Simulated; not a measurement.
Input for the program: U-CCSD(T)/cc-pVTZ on C2, a point of a bond scan (R = 1.684 Å).

Input:
```yaml
crystal:
  periodic: [false, false, false]
  atoms:
    - {symbol: C, position_ang: [-0.00000000, -0.00000000, -0.62354277]}
    - {symbol: C, position_ang: [0.00000000, 0.00000000, 1.06002271]}
basis:
  gaussian:
    orbitals: cc-pVTZ
correlation: {method: ccsd_t, electrons: outside_noble_gas}
scf: {omitted_lower_state_checks: [cluster_reference]}
magnetization: {spin_polarized: true, initial_magnetization: 0}
```

Output:

```
WARN dft: RAYON_NUM_THREADS=1 ignored (pool sized by the plan → 1); use --threads N
Functional definition: HF
these checks for a lower state are left out or cut short: cluster_reference
integrals: 0.04 GiB planned
357 factors; integrals over basis functions are off by at most 6.0e-4 eV
mean field: 0.08 GiB planned
mean field evaluation 1: about -2050.9305 eV, gradient 6.7e0 eV
mean field evaluation 2: about -2050.9313 eV, gradient 6.7e0 eV
mean field evaluation 4: about -2051.3796 eV, gradient 5.9e-1 eV
mean field evaluation 8: about -2051.3829 eV, gradient 1.7e-4 eV
mean field evaluation 16: about -2051.5537 eV, gradient 1.1e0 eV
mean field evaluation 32: about -2052.7758 eV, gradient 2.5e0 eV
mean field evaluation 64: about -2052.5334 eV, gradient 3.8e-4 eV
mean field evaluation 96: about -2051.4451 eV, gradient 1.2e-6 eV
mean field evaluation 128: about -2051.4451 eV, gradient 7.7e-6 eV
mean field evaluation 160: about -2053.0488 eV, gradient 3.2e-1 eV
mean field evaluation 192: about -2052.7280 eV, gradient 7.4e-1 eV
mean field evaluation 224: about -2052.7453 eV, gradient 5.2e-5 eV
mean field evaluation 256: about -2052.3486 eV, gradient 6.4e-1 eV
mean field -2053.05899671 eV, -75.4485265156 hartree, gradient 3.1e-6 eV, S^2 1.847349; 20 other end points of the search recorded, 0 dependent functions left out
2 core orbitals not correlated
reference -2053.05899671 eV, -75.4485265156 hartree; 4, 4 occupied and 54, 54 virtual orbitals, 357 factors
second order -4.55669105 eV of doubles, -0.00000000 eV of singles
coupled cluster: 0.14 GiB planned
cycle   1  -5.19140494 eV  change   -6.3e-1 eV  update   1.0e-1
cycle   2  -5.64947361 eV  change   -4.6e-1 eV  update   5.9e-2
cycle   3  -5.87574244 eV  change   -2.3e-1 eV  update   4.6e-2
cycle   4  -6.00277538 eV  change   -1.3e-1 eV  update   3.1e-2
cycle   5  -6.09202912 eV  change   -8.9e-2 eV  update   2.0e-2
cycle   6  -6.15402251 eV  change   -6.2e-2 eV  update   1.3e-2
cycle   7  -6.17784174 eV  change   -2.4e-2 eV  update   7.4e-3
cycle   8  -6.19668292 eV  change   -1.9e-2 eV  update   3.6e-3
cycle   9  -6.19443360 eV  change    2.2e-3 eV  update   1.8e-3
cycle  10  -6.19591935 eV  change   -1.5e-3 eV  update   1.0e-3
cycle  11  -6.19708366 eV  change   -1.2e-3 eV  update   6.5e-4
cycle  12  -6.19642143 eV  change    6.6e-4 eV  update   4.1e-4
cycle  13  -6.19658531 eV  change   -1.6e-4 eV  update   3.1e-4
cycle  14  -6.19616286 eV  change    4.2e-4 eV  update   2.6e-4
cycle  15  -6.19626156 eV  change   -9.9e-5 eV  update   2.2e-4
cycle  16  -6.19633664 eV  change   -7.5e-5 eV  update   1.7e-4
cycle  17  -6.19641086 eV  change   -7.4e-5 eV  update   1.0e-4
cycle  18  -6.19639649 eV  change    1.4e-5 eV  update   5.8e-5
cycle  19  -6.19633586 eV  change    6.1e-5 eV  update   3.5e-5
cycle  20  -6.19629436 eV  change    4.2e-5 eV  update   1.7e-5
cycle  21  -6.19626911 eV  change    2.5e-5 eV  update   9.5e-6
cycle  22  -6.19625861 eV  change    1.1e-5 eV  update   5.4e-6
cycle  23  -6.19625603 eV  change    2.6e-6 eV  update   3.0e-6
coupled cluster: 0.14 GiB planned
perturbative correction -0.49869070 eV, -0.0183265453 hartree
WARN: the results are in doubt because among natural orbitals full CI differs from the method by +0.279 eV
Total energy: -2059.75394344 eV, -75.6945612699 hartree
In doubt: among natural orbitals full CI differs from the method by +0.279 eV
Checks for a lower state left out: cluster_reference
```

Self-consistency was reached. Its determinant has ⟨S²⟩ = 1.85, a mixture of spin states.

Warnings raised: large difference.

Cost: about 2.4 core-seconds (a rough figure).
